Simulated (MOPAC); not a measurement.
**C4H5F (SMILES FC1=CCC1) at AM1**

What is the adiabatic ionisation energy of C4H5F at AM1? 

Program for the calculation: MOPAC 23.2.5.

4 further runs of the same task are left out: 4 set aside as unsound or not needed.

## Step 1: The structure to begin with

C4H5F has 10 atoms, charge 0, and is taken as a singlet. SMILES: `FC1=CCC1`. All atoms were displaced at random from a relaxed shape. The run starts from this shape.

Bond lengths: F1–C2 1.339 Å, C2–C3 1.334 Å, C3–C4 1.515 Å, C2–C5 1.488 Å, C4–C5 1.549 Å, C3–H6 1.085 Å, C4–H7 1.102 Å, C4–H8 1.082 Å, C5–H9 1.098 Å, C5–H10 1.115 Å. Some angles: F1–C2–C3 133.3°, F1–C2–C5 129.0°, C3–C2–C5 97.7°, C2–C3–C4 90.6°, C3–C4–C5 87.9°, C2–C5–C4 83.8°, C2–C3–H6 135.6°, C4–C3–H6 133.8°, C3–C4–H7 115.7°, C3–C4–H8 114.3°.

## Step 2: A geometry optimisation at AM1

run.mop

```
AM1 CYCLES=300 PRECISE GNORM=0.05 DISP BONDS EF AUX(PRECISION=6) T=10M THREADS=1
C4H5F optimise

F      0.268411     0.508716     2.331917
C      0.112689     0.120316     1.059844
C     -0.039033    -1.071386     0.479956
C     -0.109902    -0.415041    -0.883998
C      0.069819     0.949836    -0.174153
H     -0.074593    -2.100606     0.820468
H      0.704274    -0.671055    -1.581211
H     -1.063826    -0.523757    -1.381997
H     -0.781488     1.639307    -0.244168
H      0.997852     1.510309    -0.435422
```

Started as:

```console
$ mopac run.mop
```

run.out (excerpt; [...] marks lines left out):

```text
MOPAC v23.2.5
AM1 CALCULATION RESULTS
[...]
 *  GNORM      - EXIT WHEN GRADIENT NORM DROPS BELOW 0.050
[...]
           Empirical Formula: C4 H5 F  =    10 atoms
      MOLECULAR POINT GROUP   :   Cs
[...]
 CYCLE:     1 TIME:   0.008 TIME LEFT: 10.00M  GRAD.:   105.534 HEAT: 0.4044932
[...]
 CYCLE:    27 TIME:   0.000 TIME LEFT: 10.00M  GRAD.:     0.030 HEAT: -2.445633
[...]
     SCF FIELD WAS ACHIEVED
[...]
                              SUM =         -2.44563 KCAL/MOL = FINAL HEAT OF FORMATION
          TOTAL ENERGY            =      -1064.39984 EV
          ELECTRONIC ENERGY       =      -3133.86136 EV
          CORE-CORE REPULSION     =       2069.46152 EV
          COSMO AREA              =        107.69 SQUARE ANGSTROMS
          COSMO VOLUME            =         92.20 CUBIC ANGSTROMS
          GRADIENT NORM           =          0.03015          =       0.00954 PER ATOM
          IONIZATION POTENTIAL    =          9.558217 EV
          HOMO LUMO ENERGIES (EV) =         -9.558  0.783
          NO. OF FILLED LEVELS    =         14
          MOLECULAR WEIGHT        =         72.0819         POINT GROUP:  Cs
[...]
                             CARTESIAN COORDINATES
   1    F        0.273195103     0.523635008     2.355382645
   2    C        0.121729419     0.125362325     1.100025563
   3    C       -0.035308983    -1.071314201     0.469192794
   4    C       -0.113473381    -0.423048926    -0.905457327
   5    C        0.067069800     0.954333850    -0.182150994
   6    H       -0.091502755    -2.107670868     0.762632964
   7    H        0.718367224    -0.690790377    -1.588905253
   8    H       -1.090538603    -0.544096197    -1.416798151
   9    H       -0.803669796     1.636681788    -0.254434983
  10    H        1.006547561     1.489750181    -0.426568510
           Empirical Formula: C4 H5 F  =    10 atoms
[...]
              NET ATOMIC CHARGES AND DIPOLE CONTRIBUTIONS
  ATOM NO.   TYPE          CHARGE      No. of ELECS.   s-Pop       p-Pop
    1          F          -0.079525        7.0795     1.90706     5.17247
    2          C           0.020427        3.9796     1.22233     2.75725
    3          C          -0.224986        4.2250     1.25937     2.96561
    4          C          -0.138806        4.1388     1.22868     2.91013
    5          C          -0.156477        4.1565     1.23916     2.91732
    6          H           0.162534        0.8375     0.83747
    7          H           0.101160        0.8988     0.89884
    8          H           0.101163        0.8988     0.89884
    9          H           0.107256        0.8927     0.89274
   10          H           0.107254        0.8927     0.89275
 DIPOLE           X         Y         Z       TOTAL
 POINT-CHG.    -0.177    -0.100    -1.774     1.786
 HYBRID         0.028     0.007     0.290     0.291
 SUM           -0.149    -0.093    -1.484     1.495
[...]
 * JOB ENDED NORMALLY *
[...]
```

Run time: 0.1 s. Hardware: 1 thread of Arm Neoverse V2, shared host.

Steps, from the record of the run:

```
step  energy from the first frame kept (eV)  largest force (eV/Å)
   0                                 0.0000                3.5793
   2                                -0.0978                0.8989
   4                                -0.1153                0.4484
   6                                -0.1216                0.1376
   8                                -0.1227                0.2166
  10                                -0.1234                0.0685
  12                                -0.1235                0.0319
  14                                -0.1236                0.0084
  16                                -0.1236                0.0046
  18                                -0.1236                0.0049
  20                                -0.1236                0.0044
  22                                -0.1236                0.0028
  24                                -0.1236                0.0020
  26                                -0.1236                0.0007
```

After the run. Bond lengths: F1–C2 1.326 Å, C2–C3 1.362 Å, C3–C4 1.522 Å, C2–C5 1.528 Å, C4–C5 1.566 Å, C3–H6 1.079 Å, C4–H7 1.109 Å, C4–H8 1.109 Å, C5–H9 1.109 Å, C5–H10 1.109 Å. Some angles: F1–C2–C3 135.7°, F1–C2–C5 129.5°, C3–C2–C5 94.8°, C2–C3–C4 92.9°, C3–C4–C5 87.2°, C2–C5–C4 85.1°, C2–C3–H6 136.4°, C4–C3–H6 130.7°, C3–C4–H7 114.5°, C3–C4–H8 114.5°.

## Step 3: The doublet cation: a structure relaxation at AM1

mol.mop

```
AM1 DISP DOUBLET GNORM=0.05 CHARGE=1 CYCLES=300 THREADS=1 AUX(PRECISION=6)
optimise of C4H5F

F 0.273195 1 0.523635 1 2.355383 1
C 0.121729 1 0.125362 1 1.100026 1
C -0.035309 1 -1.071314 1 0.469193 1
C -0.113473 1 -0.423049 1 -0.905457 1
C 0.067070 1 0.954334 1 -0.182151 1
H -0.091503 1 -2.107671 1 0.762633 1
H 0.718367 1 -0.690790 1 -1.588905 1
H -1.090539 1 -0.544096 1 -1.416798 1
H -0.803670 1 1.636682 1 -0.254435 1
H 1.006548 1 1.489750 1 -0.426569 1
```

Started as:

```console
$ mopac mol.mop
```

mol.out:

```text
MOPAC v23.2.5
AM1 CALCULATION RESULTS

 *  AM1        - The AM1 Hamiltonian to be used
 *  DOUBLET    - SPIN STATE DEFINED AS A DOUBLET
 *
 *
 *
 *                 CHARGE ON SYSTEM = +1
 *
 *
 *
 *  THREADS=1  - MULTI-THREADING NOT USED
 *  CYCLES=    - DO A MAXIMUM OF 300 STEPS
 *  GNORM      - EXIT WHEN GRADIENT NORM DROPS BELOW 0.050
 *  AUX        - OUTPUT AUXILIARY INFORMATION
 *  DISP       - PRINT DISPERSION AND HYDROGEN BOND ENERGIES
AM1 DISP DOUBLET GNORM=0.05 CHARGE=1 CYCLES=300 THREADS=1 AUX(PRECISION=6)
 optimise of C4H5F

   ATOM   CHEMICAL          X               Y               Z
  NUMBER   SYMBOL      (ANGSTROMS)     (ANGSTROMS)     (ANGSTROMS)

     1       F          0.27319500  *   0.52363500  *   2.35538300  *
     2       C          0.12172900  *   0.12536200  *   1.10002600  *
     3       C         -0.03530900  *  -1.07131400  *   0.46919300  *
     4       C         -0.11347300  *  -0.42304900  *  -0.90545700  *
     5       C          0.06707000  *   0.95433400  *  -0.18215100  *
     6       H         -0.09150300  *  -2.10767100  *   0.76263300  *
     7       H          0.71836700  *  -0.69079000  *  -1.58890500  *
     8       H         -1.09053900  *  -0.54409600  *  -1.41679800  *
     9       H         -0.80367000  *   1.63668200  *  -0.25443500  *
    10       H          1.00654800  *   1.48975000  *  -0.42656900  *

          CARTESIAN COORDINATES

    NO.       ATOM           X           Y           Z

     1         F          0.2732      0.5236      2.3554
     2         C          0.1217      0.1254      1.1000
     3         C         -0.0353     -1.0713      0.4692
     4         C         -0.1135     -0.4230     -0.9055
     5         C          0.0671      0.9543     -0.1822
     6         H         -0.0915     -2.1077      0.7626
     7         H          0.7184     -0.6908     -1.5889
     8         H         -1.0905     -0.5441     -1.4168
     9         H         -0.8037      1.6367     -0.2544
    10         H          1.0065      1.4897     -0.4266

           Empirical Formula: C4 H5 F  =    10 atoms

      MOLECULAR POINT GROUP   :   Cs

 DOUBLET STATE CALCULATION

          UHF CALCULATION, NO. OF ALPHA ELECTRONS =   14
                           NO. OF BETA  ELECTRONS =   13

          Geometry optimization using EF

          DIAGONAL MATRIX USED AS START HESSIAN

 CYCLE:     1 TIME:   0.008 TIME LEFT:  2.00D  GRAD.:   201.886 HEAT:  209.0672
 CYCLE:     2 TIME:   0.008 TIME LEFT:  2.00D  GRAD.:   155.114 HEAT:  205.9248
 CYCLE:     3 TIME:   0.000 TIME LEFT:  2.00D  GRAD.:    47.349 HEAT:  203.1650
 CYCLE:     4 TIME:   0.008 TIME LEFT:  2.00D  GRAD.:    26.583 HEAT:  202.6482
 CYCLE:     5 TIME:   0.000 TIME LEFT:  2.00D  GRAD.:    10.520 HEAT:  202.5098
 CYCLE:     6 TIME:   0.008 TIME LEFT:  2.00D  GRAD.:    12.576 HEAT:  202.5011
 CYCLE:     7 TIME:   0.000 TIME LEFT:  2.00D  GRAD.:     4.338 HEAT:  202.4700
 CYCLE:     8 TIME:   0.000 TIME LEFT:  2.00D  GRAD.:     3.120 HEAT:  202.4633
 CYCLE:     9 TIME:   0.008 TIME LEFT:  2.00D  GRAD.:     2.362 HEAT:  202.4560
 CYCLE:    10 TIME:   0.000 TIME LEFT:  2.00D  GRAD.:     3.618 HEAT:  202.4543
 CYCLE:    11 TIME:   0.000 TIME LEFT:  2.00D  GRAD.:     1.071 HEAT:  202.4501
 CYCLE:    12 TIME:   0.008 TIME LEFT:  2.00D  GRAD.:     2.029 HEAT:  202.4509
 CYCLE:    13 TIME:   0.000 TIME LEFT:  2.00D  GRAD.:     0.217 HEAT:  202.4495
 CYCLE:    14 TIME:   0.000 TIME LEFT:  2.00D  GRAD.:     0.178 HEAT:  202.4494
 CYCLE:    15 TIME:   0.008 TIME LEFT:  2.00D  GRAD.:     0.070 HEAT:  202.4494
 CYCLE:    16 TIME:   0.000 TIME LEFT:  2.00D  GRAD.:     0.044 HEAT:  202.4494

     GRADIENT =  0.04416 IS LESS THAN CUTOFF =  0.05000

 -------------------------------------------------------------------------------
 AM1 DISP DOUBLET GNORM=0.05 CHARGE=1 CYCLES=300 THREADS=1 AUX(PRECISION=6)
 optimise of C4H5F

     GEOMETRY OPTIMISED USING EIGENVECTOR FOLLOWING (EF).
     SCF FIELD WAS ACHIEVED

                              AM1 CALCULATION

          FINAL HEAT OF FORMATION =        202.44941 KCAL/MOL =     847.04835 KJ/MOL

          TOTAL ENERGY            =     -24340.74848 KCAL/MOL = ELECTRONIC ENERGY + CORE-CORE REPULSION
          ENERGY OF ATOMS         =      24543.19789 KCAL/MOL
                              SUM =        202.44941 KCAL/MOL
          DISPERSION ENERGY       =          0.00000 KCAL/MOL
                              SUM =        202.44941 KCAL/MOL = FINAL HEAT OF FORMATION

          TOTAL ENERGY            =      -1055.51475 EV
          ELECTRONIC ENERGY       =      -3121.06791 EV
          CORE-CORE REPULSION     =       2065.55316 EV
          COSMO AREA              =        107.46 SQUARE ANGSTROMS
          COSMO VOLUME            =         92.12 CUBIC ANGSTROMS

          GRADIENT NORM           =          0.04416          =       0.01396 PER ATOM
          IONIZATION POTENTIAL    =         16.374245 EV
          ALPHA SOMO LUMO (EV)    =        -16.374 -7.077
          BETA  SOMO LUMO (EV)    =        -17.992 -8.213
          NO. OF ALPHA ELECTRONS  =         14
          NO. OF BETA  ELECTRONS  =         13
          MOLECULAR WEIGHT        =         72.0819         POINT GROUP:  Cs

          MOLECULAR DIMENSIONS (Angstroms)

            Atom       Atom       Distance
            H     8    F     1     4.15184
            H     6    H     9     3.99122
            H    10    H     8     1.75187

          SCF CALCULATIONS        =         25

          WALL-CLOCK TIME         =      0.062 SECONDS
          COMPUTATION TIME        =      0.040 SECONDS

   ATOM   CHEMICAL          X               Y               Z
  NUMBER   SYMBOL      (ANGSTROMS)     (ANGSTROMS)     (ANGSTROMS)

     1       F          0.27219999  *   0.51544255  *   2.34968973  *
     2       C          0.12731724  *   0.17370120  *   1.11953234  *
     3       C         -0.04062817  *  -1.10274701  *   0.44196816  *
     4       C         -0.11213311  *  -0.42565623  *  -0.89069880  *
     5       C          0.06745025  *   0.95600596  *  -0.17905761  *
     6       H         -0.09324837  *  -2.13995906  *   0.77214044  *
     7       H          0.71310942  *  -0.70306201  *  -1.59473104  *
     8       H         -1.08805671  *  -0.55685433  *  -1.42359677  *
     9       H         -0.80074130  *   1.65515649  *  -0.25827327  *
    10       H          1.00559296  *   1.50902940  *  -0.42987567  *

                             CARTESIAN COORDINATES

   1    F        0.272199988     0.515442548     2.349689729
   2    C        0.127317243     0.173701199     1.119532335
   3    C       -0.040628175    -1.102747013     0.441968165
   4    C       -0.112133105    -0.425656233    -0.890698802
   5    C        0.067450254     0.956005959    -0.179057614
   6    H       -0.093248368    -2.139959059     0.772140445
   7    H        0.713109420    -0.703062012    -1.594731045
   8    H       -1.088056705    -0.556854333    -1.423596767
   9    H       -0.800741303     1.655156488    -0.258273272
  10    H        1.005592964     1.509029401    -0.429875674

           Empirical Formula: C4 H5 F  =    10 atoms

      MOLECULAR POINT GROUP   :   Cs

          ALPHA EIGENVALUES
 -58.49821 -45.02113 -32.97254 -32.11899 -26.47614 -24.16216 -23.89826 -23.73715
 -21.26309 -19.72428 -19.05029 -18.40425 -18.17207 -16.37425  -7.07698  -4.29297
  -3.45942  -2.70816  -2.35564  -2.00637  -1.68877  -1.07090  -0.89655  -0.87262
  -0.77595

           BETA EIGENVALUES
 -58.05840 -44.54287 -32.45149 -31.82986 -26.24942 -23.73129 -23.55417 -23.25698
 -20.70999 -19.54368 -18.98362 -18.29650 -17.99212  -8.21314  -5.23603  -3.94079
  -3.20647  -2.52552  -2.24780  -1.73173  -1.61712  -0.98293  -0.85652  -0.77027
  -0.74476

              NET ATOMIC CHARGES AND DIPOLE CONTRIBUTIONS

  ATOM NO.   TYPE          CHARGE      No. of ELECS.   s-Pop       p-Pop
    1          F           0.084649        6.9154     1.89651     5.01884
    2          C           0.260551        3.7394     1.28187     2.45758
    3          C           0.025273        3.9747     1.32225     2.65247
    4          C          -0.190643        4.1906     1.24022     2.95042
    5          C          -0.191098        4.1911     1.25502     2.93608
    6          H           0.234557        0.7654     0.76544
    7          H           0.195480        0.8045     0.80452
    8          H           0.195452        0.8045     0.80455
    9          H           0.192875        0.8071     0.80713
   10          H           0.192904        0.8071     0.80710
 DIPOLE           X         Y         Z       TOTAL
 POINT-CHG.    -0.322    -1.175    -2.383     2.676
 HYBRID         0.055    -0.021     0.604     0.606
 SUM           -0.266    -1.195    -1.779     2.160

          ATOMIC ORBITAL ELECTRON POPULATIONS

     Atom    s        px        py        pz
    1  F   1.89651   1.75714   1.90552   1.35618
    2  C   1.28187   0.67289   0.97980   0.80490
    3  C   1.32225   0.70887   0.98966   0.95395
    4  C   1.24022   1.10142   0.90183   0.94718
    5  C   1.25502   1.10913   1.00157   0.82538
    6  H   0.76544
    7  H   0.80452
    8  H   0.80455
    9  H   0.80713
   10  H   0.80710

                    (SZ)    =    0.500000
                    (S**2)  =    0.756965

          ATOMIC ORBITAL SPIN POPULATIONS

    Atom   Total    s     px     py     pz
         Atomic
    1  F  0.1089  0.002  0.112 -0.002 -0.003
    2  C  0.2493  0.010  0.240 -0.007  0.006
    3  C  0.6570  0.036  0.561  0.027  0.033
    4  C -0.0436 -0.005  0.002 -0.013 -0.026
    5  C -0.0169 -0.002  0.002 -0.001 -0.016
    6  H -0.0325 -0.033
    7  H  0.0300  0.030
    8  H  0.0300  0.030
    9  H  0.0089  0.009
   10  H  0.0089  0.009

 *                    *
 * JOB ENDED NORMALLY *
 *                    *

 TOTAL JOB TIME:             0.06 SECONDS

 == MOPAC DONE ==
```

Run time: 0.08 s. Hardware: 1 thread of Arm Neoverse V2, shared host.

Steps, from the record of the run:

| step | energy from the first frame kept (eV) | largest force (eV/Å) |
| --- | --- | --- |
| 0 | 0.0000 | 6.8680 |
| 1 | -0.1363 | 5.1062 |
| 2 | -0.2559 | 1.3382 |
| 3 | -0.2784 | 0.8198 |
| 4 | -0.2844 | 0.2897 |
| 5 | -0.2847 | 0.3034 |
| 6 | -0.2861 | 0.1140 |
| 7 | -0.2864 | 0.0820 |
| 8 | -0.2867 | 0.0494 |
| 9 | -0.2868 | 0.1054 |
| 10 | -0.2869 | 0.0314 |
| 11 | -0.2869 | 0.0668 |
| 12 | -0.2870 | 0.0061 |
| 13 | -0.2870 | 0.0036 |
| 14 | -0.2870 | 0.0015 |
| 15 | -0.2870 | 0.0010 |

After the run. Bond lengths: F1–C2 1.285 Å, C2–C3 1.455 Å, C3–C4 1.497 Å, C2–C5 1.517 Å, C4–C5 1.565 Å, C3–H6 1.090 Å, C4–H7 1.120 Å, C4–H8 1.120 Å, C5–H9 1.118 Å, C5–H10 1.118 Å. Some angles: F1–C2–C3 133.8°, F1–C2–C5 133.4°, C3–C2–C5 92.8°, C2–C3–C4 91.3°, C3–C4–C5 89.4°, C2–C5–C4 86.5°, C2–C3–H6 134.4°, C4–C3–H6 134.3°, C3–C4–H7 114.4°, C3–C4–H8 114.4°.

## Step 4: Results

Level: AM1.

```
                                                               quantity           value
                                    run 1, AM1: total energy at the end    -39.11597 Eh
                                              run 1, AM1: dipole moment          1.49 D
                                                run 1, AM1: HOMO energy        -9.56 eV
                                                run 1, AM1: LUMO energy         0.78 eV
                                              run 1, AM1: HOMO–LUMO gap        10.34 eV
                                          run 1, AM1: heat of formation   -2.4 kcal/mol
                                doublet cation: total energy at the end    -38.78945 Eh
                             doublet cation: HOMO energy (over α and β)       -16.37 eV
                             doublet cation: LUMO energy (over α and β)        -8.21 eV
                                      doublet cation: heat of formation  202.4 kcal/mol
                                                   doublet cation: ⟨S²⟩           0.757
adiabatic ionisation energy (to the doublet cation, no zero-point term)        8.885 eV
```

In words: The adiabatic ionisation energy (to the doublet cation, no zero-point term) is 8.89 eV (205 kcal/mol). The optimisation (run 1, AM1) took 26 steps and changed the energy by -0.124 eV. The optimisation (doublet cation) took 15 steps and changed the energy by -0.287 eV.
